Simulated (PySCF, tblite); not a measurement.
**C₄H₇S radical: geometry, infrared bands and EPR parameters**

Wanted: the infrared bands and EPR parameters of C₄H₇S radical (`[CH2][C@@H]1S[C@@H]1C`), by calculation.

The runs use tblite 0.8.0 and PySCF 2.14.0, with density-fitted response routines of our own; the level of theory stands in each step. All values are computed, except where a source is named. Atoms are numbered from 0 throughout.

## 1. The molecule as given

12 atoms, charge 0, multiplicity 2; geometry from: force field or distance geometry start.

Bonds of the start (Å): C0–C1 1.44, C1–S2 1.75, S2–C3 1.73, C3–C4 1.49, C3–C1 1.51, C0–H5 1.08, C0–H6 1.09, C1–H7 1.07, C3–H8 1.09, C4–H9 1.10, C4–H10 1.09, C4–H11 1.09.

## 2. Relaxing the molecule with GFN2-xTB

Job settings and geometry (Å):

```
{"job": {"kind": "relax", "xc": "GFN2-xTB", "basis": "xTB"}, "charge": 0, "multiplicity": 2}
C     -1.533800     0.802500     0.079300
C     -1.014900    -0.512500    -0.208300
S     -0.410800    -1.393400     1.180300
C      0.470000    -0.779600    -0.176900
C      1.485500     0.274100     0.089900
H     -1.228400     1.659600    -0.507100
H     -2.306500     0.947300     0.833200
H     -1.600500    -1.102500    -0.881800
H      0.856200    -1.542600    -0.848800
H      1.679800     0.824400    -0.839300
H      2.427500    -0.175900     0.407300
H      1.177100     0.997900     0.846200
```

Command:

```
OMP_NUM_THREADS=1 python probes_run.py task.json out
```

One launch serves the whole session: the jobs run in the order shown.

What it wrote:

```text
step      E/eV     max force
  0    -415.42781    2.959
  1    -415.55864    1.071
  2    -415.58677    0.336
  3    -415.59477    0.239
  4    -415.60335    0.299
  5    -415.61124    0.351
  6    -415.61778    0.251
  7    -415.62278    0.205
  8    -415.62828    0.225
  9    -415.63862    0.433
 10    -415.65903    0.660
 11    -415.68212    0.720
 12    -415.71173    0.581
 13    -415.79369    0.710
 14    -415.83934    0.772
 15    -415.85667    1.381
 16    -415.92067    0.604
 17    -415.96438    0.473
 18    -416.03915    0.754
 19    -416.06732    0.622
 20    -416.10924    0.612
 21    -416.17939    0.781
 22    -416.20962    0.786
 23    -416.24986    0.630
 24    -416.32376    0.478
 25    -416.34343    0.405
 26    -416.37119    0.370
 27    -416.38393    0.465
 28    -416.39222    0.249
 29    -416.39776    0.232
 30    -416.40182    0.155
 31    -416.40403    0.141
 32    -416.40548    0.096
 33    -416.40658    0.095
 34    -416.40728    0.082
 35    -416.40776    0.067
 36    -416.40820    0.057
 37    -416.40863    0.054
 38    -416.40900    0.061
 39    -416.40933    0.063
 40    -416.40972    0.058
 41    -416.41022    0.067
 42    -416.41082    0.063
 43    -416.41145    0.070
 44    -416.41207    0.066
 45    -416.41277    0.086
 46    -416.41368    0.097
 47    -416.41477    0.120
 48    -416.41571    0.093
 49    -416.41637    0.072
 50    -416.41690    0.058
 51    -416.41737    0.071
 52    -416.41778    0.073
 53    -416.41809    0.046
 54    -416.41831    0.038
 55    -416.41846    0.030
 56    -416.41859    0.031
 57    -416.41868    0.020
 58    -416.41874    0.020
 59    -416.41878    0.020
 60    -416.41885    0.019
 61    -416.41892    0.021
 62    -416.41899    0.019
 63    -416.41905    0.023
 64    -416.41913    0.027
 65    -416.41926    0.033
 66    -416.41946    0.052
 67    -416.41970    0.055
 68    -416.41991    0.035
 69    -416.42005    0.028
 70    -416.42016    0.026
 71    -416.42027    0.027
 72    -416.42036    0.024
 73    -416.42044    0.024
 74    -416.42052    0.023
 75    -416.42061    0.029
 76    -416.42071    0.032
 77    -416.42084    0.032
 78    -416.42099    0.034
 79    -416.42115    0.028
 80    -416.42127    0.021
 81    -416.42133    0.018
 82    -416.42136    0.017
 83    -416.42141    0.018
 84    -416.42146    0.019
 85    -416.42150    0.016
 86    -416.42152    0.016
 87    -416.42154    0.016
 88    -416.42157    0.014
 89    -416.42159    0.015
 90    -416.42160    0.008
```

Along the way: (not every step is listed)

```csv
step,energy from step 0 (eV),largest force (eV/Å)
0,0.0000,2.9587
1,-0.1308,1.0715
2,-0.1590,0.3363
3,-0.1670,0.2388
4,-0.1755,0.2990
5,-0.1834,0.3513
6,-0.1900,0.2512
7,-0.1950,0.2048
8,-0.2005,0.2247
15,-0.4289,1.3811
22,-0.7818,0.7858
29,-0.9699,0.2319
36,-0.9804,0.0567
43,-0.9836,0.0702
50,-0.9891,0.0584
57,-0.9909,0.0199
64,-0.9913,0.0273
71,-0.9925,0.0268
78,-0.9932,0.0345
85,-0.9937,0.0157
86,-0.9937,0.0156
87,-0.9937,0.0157
88,-0.9938,0.0140
89,-0.9938,0.0146
90,-0.9938,0.0081
```

Distances of close pairs at the start and the end, largest changes first:

```csv
bond,before (Å),after (Å),change (Å)
C1–S2,1.752,2.674,+0.922
C0–C1,1.443,1.321,-0.122
S2–C3,1.730,1.823,+0.093
C3–C4,1.488,1.520,+0.033
C0–H6,1.089,1.077,-0.013
C1–H7,1.070,1.082,+0.012
C1–C3,1.509,1.497,-0.012
C4–H9,1.097,1.088,-0.009
```

The end geometry stands in the next job.

## 3. Harmonic vibrations with GFN2-xTB

Job settings and geometry (Å):

```
{"job": {"kind": "ir", "xc": "GFN2-xTB", "basis": "xTB"}, "charge": 0, "multiplicity": 2}
C     -1.497840     0.881931    -0.113344
C     -1.059429    -0.357775    -0.236575
S      0.384965    -1.890279     1.411441
C      0.355813    -0.811792    -0.058233
C      1.390380     0.292924     0.086613
H     -0.851039     1.710382     0.116271
H     -2.539346     1.117642    -0.250194
H     -1.752849    -1.159384    -0.455798
H      0.626719    -1.471864    -0.890156
H      1.370638     0.935561    -0.791532
H      2.384036    -0.138722     0.183282
H      1.189150     0.890691     0.972197
```

What it wrote:

```text
mode    cm-1     km/mol
  1      74.0      0.29
  2     235.9      0.85
  3     252.8      0.21
  4     287.7      0.31
  5     310.1      0.37
  6     511.8      4.02
  7     591.6      7.79
  8     703.8      1.38
  9     875.5      3.57
 10     895.5     16.11
 11     996.6      4.49
 12    1006.5      3.54
 13    1016.4     11.79
 14    1074.3      3.46
 15    1129.8     10.93
 16    1163.4      3.08
 17    1275.1      2.96
 18    1296.6      2.65
 19    1396.2      4.33
 20    1407.9      1.35
 21    1484.9      5.33
 22    1496.4      2.35
 23    1695.9      4.48
 24    2901.1     10.33
 25    3023.9     19.76
 26    3038.7     17.00
 27    3045.0     10.14
 28    3059.6     22.84
 29    3113.5     10.82
 30    3138.9     30.09
```

The strongest bands and the atoms that carry them (share of the mass-weighted mode):

```csv
cm⁻¹,km/mol,atoms
896,16.1,"H6 55 %, C0 21 %, H5 12 %"
1016,11.8,"H7 52 %, H5 38 %"
1130,10.9,"H8 43 %, C3 22 %, C1 10 %"
3024,19.8,H9 92 %
3039,17.0,"H10 68 %, H11 22 %"
3060,22.8,H7 91 %
3114,10.8,"H6 68 %, H5 27 %"
3139,30.1,"H5 65 %, H6 24 %"
```

The optimised geometry no longer has the bonds of the starting formula, so what follows describes that rearranged structure.

## 4. g tensor and hyperfine couplings: B3LYP/pcH-1

Same as in step 3 but for these lines:

```diff
@@ -1,2 +1,2 @@
-{"job": {"kind": "ir", "xc": "GFN2-xTB", "basis": "xTB"}, "charge": 0, "multiplicity": 2}
+{"job": {"kind": "epr", "basis": "pcH-1"}, "charge": 0, "multiplicity": 2}
 C     -1.497840     0.881931    -0.113344
```

With the program's defaults for keys left out, this is: UKS B3LYP, pcH-1 on C H S, non-relativistic, mean-field spin-orbit, GIAO.

What it wrote:

```text
UKS, coarse grid
  cycle   1  E = -554.75012412  |g| = 2.84e-01
  cycle   2  E = -554.74254201  |g| = 3.01e-01
  cycle   3  E = -554.78789070  |g| = 4.92e-02
  cycle   4  E = -554.78885997  |g| = 3.10e-02
  cycle   5  E = -554.78934250  |g| = 7.06e-03
  cycle   6  E = -554.78936670  |g| = 3.81e-03
  cycle   7  E = -554.78937415  |g| = 9.46e-04
UKS, final grid
  cycle   1  E = -554.78942906  |g| = 1.27e-03
  cycle   2  E = -554.78942817  |g| = 2.00e-03
  cycle   3  E = -554.78943021  |g| = 2.75e-04
  cycle   4  E = -554.78943035  |g| = 1.51e-04
  cycle   5  E = -554.78943065  |g| = 1.42e-04
  cycle   6  E = -554.78943095  |g| = 1.29e-04
  cycle   7  E = -554.78943152  |g| = 1.19e-04
  cycle   8  E = -554.78943306  |g| = 6.98e-05
  cycle   9  E = -554.78943349  |g| = 4.34e-05
  cycle  10  E = -554.78943358  |g| = 2.49e-05
  cycle  11  E = -554.78943360  |g| = 1.60e-05
  cycle  12  E = -554.78943361  |g| = 6.15e-06
E = -554.78943361 Eh   <S^2> = 0.7528 (exact 0.7500)
g shifts (ppm)      1          2          3
  rmc          -222       -222       -222
  gc            -12         51         37
  oz_so         126      16381     508737
  total        -106      16211     508556
hyperfine (MHz)  atom isotope    a_iso     a_fc   dipolar eigenvalues
    0   13C       3.07       3.07     -2.98     -1.80      4.79
    1   13C      28.36      28.36     -4.46     -2.71      7.17
    2   33S      14.50      14.50    -88.62    -87.24    175.86
    3   13C     -12.64     -12.64     -2.65     -1.71      4.36
    4   13C      -1.63      -1.63     -0.80     -0.38      1.18
    5    1H      -1.09      -1.09     -1.71     -0.43      2.14
    6    1H       2.28       2.28     -1.78     -1.08      2.86
    7    1H      -0.88      -0.88     -3.28     -2.17      5.45
    8    1H      59.90      59.90     -5.24     -2.36      7.59
    9    1H      -2.24      -2.24     -1.49     -1.22      2.71
   10    1H      -0.85      -0.85     -2.68     -2.39      5.07
   11    1H      -0.53      -0.53     -2.60     -2.36      4.96
```

Wall time 40 s (1 thread of Arm Neoverse V1, shared host); peak memory 0.72 GiB.

Principal g values 2.00221, 2.01853, 2.51088; g(iso) = 2.17721, against 2.00232 for a free electron. They are not to be trusted: the run shows nearly degenerate orbitals, where second-order g theory doesn't apply.

Hyperfine couplings, nucleus by nucleus at this fixed geometry (no averaging over rotations):

```csv
nuclei,isotope,a(iso) (MHz),"a(iso) (G, at g = 2.0023)",largest dipolar term (MHz)
H8,1H,59.9,21.4,7.6
C1,13C,28.4,10.1,7.2
S2,33S,14.5,5.2,175.9
C3,13C,-12.6,-4.5,4.4
C0,13C,3.1,1.1,4.8
H6,1H,2.3,0.8,2.9
H9,1H,-2.2,-0.8,2.7
C4,13C,-1.6,-0.6,1.2
H5,1H,-1.1,-0.4,2.1
H7,1H,-0.9,-0.3,5.5
H10,1H,-0.9,-0.3,5.1
H11,1H,-0.5,-0.2,5.0
```

Mulliken spin populations:

```csv
atom,value (e)
C0,0.03
C1,0.01
S2,0.97
C3,-0.03
C4,0.00
H5,0.00
H6,0.00
H7,0.00
H8,0.02
H9,0.00
H10,0.00
H11,0.00
```

The fields below are evaluated on a grid from the run's orbitals.

ELF in a plane through or near 7 of the atoms.

Ten even steps from '0' (0.00) to '9' (1.00):
```
0000000000000000000000000000
0000000000000000000000000000
0000000000000000000000000000
0000000000000000000000000000
0000000000000003884100000000
0000000000111008998300000000
0000012222454009998423310000
0000168865576108997689970000
0000399997325203632699993000
0000499998257313631699993000
0000057853685584376368850000
0000000000333293344100000000
0000000001465565798500000000
0000000011355313899930000000
0000000122343201599940000000
0000000123555410168610000000
0000000012455410000000000000
0000000001234310000000000000
0000000000011000000000000000
0000000000000000000000000000
```
The map spans 10.7 Å across and 8.7 Å up, centred on the molecule. Atoms in the plane (x, y in Å): C0 (1.7, 0.5), C1 (1.0, -0.6), C3 (-0.5, -0.7), C4 (-1.3, 0.6), H5 (1.2, 1.5), H6 (2.7, 0.5), H10 (-2.4, 0.4).

log10 of the density (e/Å³) in the same plane.

Ten even steps from ' ' (-4.0) to '@' (1.5):
```
                                                        
                                                        
                                                        
                ....::::::....::::::::....              
          ....::::--------------======--::::..          
        ..::::--======++======++++++++==----::..        
        ::----==++++****++++==****##**++++==--::..      
      ..::====++****####**++++**######****++++--::..    
      ..--==++**####@@####++++**##%%%%####**++==::..    
      ..--==++######%%####**++**##%%%%####**++==::..    
      ..::--==++******################****++==--::      
        ..----====++**##%%######%%##**++====--::..      
        ..::----==++**######**######**++==--::..        
          ::::--==++********++****##**++==::..          
          ..::--==++++****++++++++++++==--::..          
          ..::--====++++++++==========--::..            
            ..::----========----::::::::..              
              ..::------------::......                  
                ..::::::::::::..                        
                ............                            
```
The map spans 10.7 Å across and 8.7 Å up, centred on the molecule. Atoms in the plane (x, y in Å): C0 (1.7, 0.5), C1 (1.0, -0.6), C3 (-0.5, -0.7), C4 (-1.3, 0.6), H5 (1.2, 1.5), H6 (2.7, 0.5), H10 (-2.4, 0.4).

On the surface of density 0.002 e/bohr³ the electrostatic potential runs from -0.95 V near S2 to 0.93 V near H8.

The spin density lies nearest to S2 88 %.

## 5. Summary of results

| quantity | value |
| --- | --- |
| strongest single infrared mode (GFN2-xTB) | 3139 cm⁻¹, 30 km/mol |
| zero-point energy (GFN2-xTB) | 60.8 kcal/mol |
| g(iso) (B3LYP) | 2.17721 |
| ⟨S²⟩ | 0.753 (exact 0.75) |
| largest a(iso) | 1H on H8, 59.9 MHz |
| potential on the surface of density 0.002 e/bohr³, 1st and 99th percentile | -0.95 V and 0.93 V |
| property runs in this session | 1, of which 0 failed and 1 gave unsound results |

In words: Over 90 steps the energy fell by 0.994 eV; of the close pairs, C1–S2 changed most, 1.752 to 2.674 Å. The frame itself reshapes: C1···S2 goes from 1.75 to 2.67 Å. All 30 modes are real, so the xTB geometry is a minimum. The strongest single mode, at 3139 cm⁻¹, moves mainly H5. GFN2-xTB is a fitted tight-binding method: band positions and strengths are rough. Its intensities can rank the bands wrongly. The structure rearranged or came apart on optimisation; the results belong to the end geometry, not to the formula as drawn. S2 carries the largest spin population, 0.97 e. The isotropic g lies 174.9 ppt above the free-electron value. These values are not to be trusted: the run shows nearly degenerate orbitals, where second-order g theory doesn't apply. The conformer search found further structures of the same energy, which may be mirror or relabelled copies of this one.
